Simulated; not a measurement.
## Voigt–Reuss–Hill shear modulus of 2H MoSe₂ at several levels of theory

No measured value is used here.

```tsv
level (code)	value (GPa)	cell (Å³/atom)
LDA	40.2	19.40
PBE	14.9	24.09
PBEsol	?	20.25
PBE-D3(BJ)	41.3	19.73
PBE-D4	39.4	19.89
```

Some entries are withheld; supply them.


- PBEsol, value (GPa): 31.8

The crystal itself was run without spin with LDA, PBE, PBEsol, PBE-D3(BJ), PBE-D4; a magnetic state was not tried in these runs. LDA: LDA has no dispersion term either, though it tends to give short spacings of layers, chains or molecules. PBE, PBEsol: the cell comes from a level without a dispersion term, which matters for the spacing of layers, chains or molecules. PBE-D3(BJ), PBE-D4: the dispersion coefficients are held fixed in the derivatives. Each level is taken at its own relaxed cell. The program's density-functional and Hartree–Fock values are scalar-relativistic unless marked +SOC, with PAW data made under PBE.
